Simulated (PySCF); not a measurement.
# H3NO (hydroxylamine) at MP2/STO-6G

Aim: the energy change on altering one bond length of H3NO (hydroxylamine) at MP2/STO-6G, from 2 runs. Input form: a Python script.

The calculation is run with PySCF 2.14.0.

10 further runs of the same task are left out: 2 that didn't finish, 8 set aside as unsound or not needed.

## 1. The system as given

H3NO: 5 atoms, total charge 0, spin state singlet. As SMILES, `NO`. Geometry: relaxed at GFN2-xTB. This is one conformer, not always the lowest.

Bond lengths: N1–O2 1.432 Å, N1–H3 1.020 Å, N1–H4 1.020 Å, O2–H5 0.966 Å. Angles: N1–O2–H5 105.0°, O2–N1–H3 105.6°, O2–N1–H4 105.6°, H3–N1–H4 107.4°.

## 2. A single-point energy at MP2/STO-6G

The input, input.py:

```python
from pyscf import gto, mp

mol = gto.Mole()
mol.atom = '''
N   -0.178910  -0.366440  -0.312920
O    0.371730   0.674250   0.501760
H   -0.161770  -1.206140   0.265260
H   -1.156690  -0.114310  -0.454620
H    1.125640   1.012630   0.000530
'''
mol.basis = 'sto-6g'
mol.verbose = 3
mol.max_memory = 1860
mol.build()

mf = mol.RHF()
mf.conv_tol = 1e-10
mf.kernel()
if not mf.converged:
    mf = mf.newton().run(mf.mo_coeff, mf.mo_occ)

pt = mp.MP2(mf, frozen=2).run()
etot = pt.e_tot
print('E(%s) = %.9f' % ('MP2', etot))
```

Command:

```
$ OMP_NUM_THREADS=1 python input.py
```

Standard output:

```text
converged SCF energy = -130.502322684666
E(RMP2) = -130.585018382882  E_corr = -0.0826956982166096
E(SCS-RMP2) = -130.595652062757  E_corr = -0.0933293780913214
E(MP2) = -130.585018383
```

Wall time 0.89 s (1 thread of Arm Neoverse V1, shared host); peak memory 0.12 GiB.

## 3. The distorted shape at the same level

The input, calc.py:

```python
from pyscf import gto, scf, mp

mol = gto.M(
    atom='''
N       -1.535959      -0.975529       0.589301
O       -0.985319       0.065161       1.403981
H       -1.518819      -1.815229       1.167481
H       -2.513739      -0.723399       0.447601
H        1.125640       1.012630       0.000530
''',
    verbose=4,
    max_memory=1860,
    basis='sto-6g',
)

mf = scf.RHF(mol)
mf.conv_tol = 1e-10
mf.kernel()
if not mf.converged:
    mf = mf.newton().run(mf.mo_coeff, mf.mo_occ)

pt = mp.MP2(mf, frozen=2).run()
energy = pt.e_tot
print('Final energy', energy)
```

Command:

```
$ OMP_NUM_THREADS=1 python calc.py
```

Standard output:

```text
PySCF version 2.14.0

[INPUT] num. atoms = 5
[INPUT] num. electrons = 18
[INPUT] charge = 0
[INPUT] spin (= nelec alpha-beta = 2S) = 0
[INPUT] symmetry False subgroup None
[INPUT] Mole.unit = angstrom
[INPUT] Symbol           X                Y                Z      unit          X                Y                Z       unit  Magmom
[INPUT]  1 N     -1.535959000000  -0.975529000000   0.589301000000 AA   -2.902541848561  -1.843482636571   1.113617494932 Bohr   0.0
[INPUT]  2 O     -0.985319000000   0.065161000000   1.403981000000 AA   -1.861983055330   0.123136444003   2.653139574093 Bohr   0.0
[INPUT]  3 H     -1.518819000000  -1.815229000000   1.167481000000 AA   -2.870151942786  -3.430285663368   2.206219345633 Bohr   0.0
[INPUT]  4 H     -2.513739000000  -0.723399000000   0.447601000000 AA   -4.750278258638  -1.367025988784   0.845843303081 Bohr   0.0
[INPUT]  5 H      1.125640000000   1.012630000000   0.000530000000 AA    2.127151314855   1.913593365518   0.001001554846 Bohr   0.0

nuclear repulsion = 35.5102162814038
number of shells = 9
number of NR pGTOs = 78
number of NR cGTOs = 13
basis = sto-6g
ecp = {}

******** <class 'pyscf.scf.hf.RHF'> ********
method = RHF
initial guess = minao
damping factor = 0
level_shift factor = 0
DIIS = <class 'pyscf.scf.diis.CDIIS'>
diis_start_cycle = 1
diis_space = 8
diis_damp = 0
SCF conv_tol = 1e-10
SCF conv_tol_grad = None
SCF max_cycles = 50
direct_scf = True
direct_scf_tol = 1e-13
Set gradient conv threshold to 1e-05
Initial guess from minao.
init E= -129.966463103324
  HOMO = -0.183061814325675  LUMO = -0.116146387912611  gap/eV = 1.82086
cycle= 1 E= -129.780909517056  delta_E= 0.186  |g|= 0.525  |ddm|=  2.7
  HOMO = 0.15331989596843  LUMO = 0.189277938062109  gap/eV = 0.97847
cycle= 2 E= -129.674526145342  delta_E= 0.106  |g|= 0.692  |ddm|= 2.91
  HOMO = -0.119140600688373  LUMO = -0.0242651353713967  gap/eV = 2.58169
cycle= 3 E= -130.077419006028  delta_E= -0.403  |g|= 0.27  |ddm|=  1.4
  HOMO = -0.133400338843398  LUMO = 0.0111326702677942  gap/eV = 3.93294
cycle= 4 E= -130.124971189793  delta_E= -0.0476  |g|= 0.0867  |ddm|= 0.445
  HOMO = -0.182439472472824  LUMO = 0.0550041461670941  gap/eV = 6.46117
cycle= 5 E= -130.129941950717  delta_E= -0.00497  |g|= 0.00932  |ddm|= 0.185
  HOMO = -0.176976830589871  LUMO = 0.0474559320517289  gap/eV = 6.10713
cycle= 6 E= -130.12988419673  delta_E= 5.78e-05  |g|= 0.0163  |ddm|= 0.0367
  HOMO = -0.175527633241266  LUMO = 0.0458911785569367  gap/eV = 6.02511
cycle= 7 E= -130.129988695178  delta_E= -0.000104  |g|= 0.00941  |ddm|= 0.0174
  HOMO = -0.175372335992888  LUMO = 0.0448450507715272  gap/eV = 5.99242
cycle= 8 E= -130.13003670144  delta_E= -4.8e-05  |g|= 0.00152  |ddm|= 0.016
  HOMO = -0.175169614526307  LUMO = 0.0445272332891136  gap/eV = 5.97826
cycle= 9 E= -130.130037917011  delta_E= -1.22e-06  |g|= 0.000568  |ddm|= 0.00436
  HOMO = -0.175166483949362  LUMO = 0.0445726292995344  gap/eV = 5.97941
cycle= 10 E= -130.130038092373  delta_E= -1.75e-07  |g|= 9.24e-05  |ddm|= 0.00126
  HOMO = -0.175165718350583  LUMO = 0.0445639994749381  gap/eV = 5.97915
cycle= 11 E= -130.130038098838  delta_E= -6.47e-09  |g|= 1.67e-05  |ddm|= 0.000244
  HOMO = -0.175169756991283  LUMO = 0.044565467818495  gap/eV = 5.97930
cycle= 12 E= -130.130038099444  delta_E= -6.06e-10  |g|= 2.74e-06  |ddm|= 0.000107
  HOMO = -0.175169504344683  LUMO = 0.0445646563924851  gap/eV = 5.97927
cycle= 13 E= -130.130038099459  delta_E= -1.42e-11  |g|= 1.54e-06  |ddm|= 1.26e-05
  HOMO = -0.175169496367384  LUMO = 0.0445646568129999  gap/eV = 5.97927
Extra cycle  E= -130.130038099464  delta_E= -4.86e-12  |g|= 1.3e-06  |ddm|= 4.94e-06
converged SCF energy = -130.130038099464

******** <class 'pyscf.mp.mp2.RMP2'> ********
nocc = 7, nmo = 11
frozen orbitals 2
E(RMP2) = -130.416217025289  E_corr = -0.286178925825018
E(SCS-RMP2) = -130.456168124655  E_corr = -0.32613002519191
E_corr(same-spin) = -0.0199438682285909
E_corr(oppo-spin) = -0.266235057596427
Final energy -130.4162170252886
```

It took 0.97 s on 1 thread of Arm Neoverse V1, shared host; peak memory 0.12 GiB.

## 4. Results

At MP2/STO-6G, 2 core orbitals frozen:

| quantity | value |
| --- | --- |
| first shape: total energy | -130.58502 Eh |
| first shape: dipole moment (Hartree–Fock density) | 0.39 D |
| first shape: HOMO energy (Hartree–Fock orbitals) | -9.17 eV |
| first shape: LUMO energy (Hartree–Fock orbitals) | 14.32 eV |
| first shape: HOMO–LUMO gap (Hartree–Fock orbitals) | 23.49 eV |
| first shape: correlation energy (2 core orbitals frozen) | -82.7 mEh |
| distorted shape: total energy | -130.41622 Eh |
| distorted shape: dipole moment (Hartree–Fock density) | 2.07 D |
| distorted shape: HOMO energy (Hartree–Fock orbitals) | -4.77 eV |
| distorted shape: LUMO energy (Hartree–Fock orbitals) | 1.21 eV |
| distorted shape: HOMO–LUMO gap (Hartree–Fock orbitals) | 5.98 eV |
| distorted shape: correlation energy (2 core orbitals frozen) | -286.2 mEh |
| energy change with the O2–H5 bond stretched from 0.966 to 2.706 Å | 4.593 eV |

In words: One bond (distorted shape) is far stretched, which a spin-restricted single reference describes badly; perturbation theory on it can break down and give far too much correlation. With the O2–H5 bond stretched from 0.966 to 2.706 Å the energy rises by 4.59 eV (106 kcal/mol). The first shape isn't relaxed at this level, so the change isn't measured from a minimum. A restricted reference can't describe the breaking bond well at this length. The minimal basis adds a large error of its own. Mulliken charges (first shape) of the mean-field density run from -0.31 on N1 to +0.21 on H5.
